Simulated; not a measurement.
Species: sum formula Si$_{2}$N$_{2}$H$_{8}$, charge 0, multiplicity 1. SMILES: N[SiH2]N[SiH3]
Structure (B3LYP-D3(BJ)/def2-TZVP minimum search):
```
N
H 1 1.0124
Si 1 1.7254 2 114.62
N 3 1.7156 1 110.03 2 -51.02
H 4 1.0070 3 120.75 1 145.34
H 4 1.0075 5 111.95 3 -155.47
Si 1 1.7293 2 115.45 3 175.96
H 7 1.4791 1 108.40 2 160.13
H 7 1.4836 8 110.01 1 119.63
H 3 1.4836 4 103.92 5 22.74
H 3 1.4838 10 108.95 4 124.54
H 7 1.4856 8 108.21 9 116.86
```


Property: enthalpy of formation at 298 K (from the atomisation energy, B3LYP-D3(BJ)/def2-TZVP harmonic zero-point and thermal terms from the program, and the atoms' enthalpies of formation in the G2/97 table, which holds older values for B and Si; no spin-orbit terms, and no core term in the frozen-core levels), in kcal/mol. Valence correlation only, unless marked. UHF or UKS for open shells. No spin-orbit coupling. Non-relativistic. The coupled-cluster limit lacks core correlation, which all-electron functionals hold. Basis-set limits of correlation are two-point, X^-3; Hartree-Fock from the larger set.

```json
[
 {"level": "HF/aug-cc-pV(Q+d)Z", "program": "unnamed code", "enthalpy of formation at 298 K (kcal/mol)": "219.3"},
 {"level": "BLYP-D3(BJ)/def2-TZVPD", "program": "unnamed code + dftd3", "enthalpy of formation at 298 K (kcal/mol)": "-39.0"}
]
```

Problem. Predict the CCSD(T)/CBS(aug-cc-pV(T+d)Z,aug-cc-pV(Q+d)Z) result.

Solution. -44.3 kcal/mol
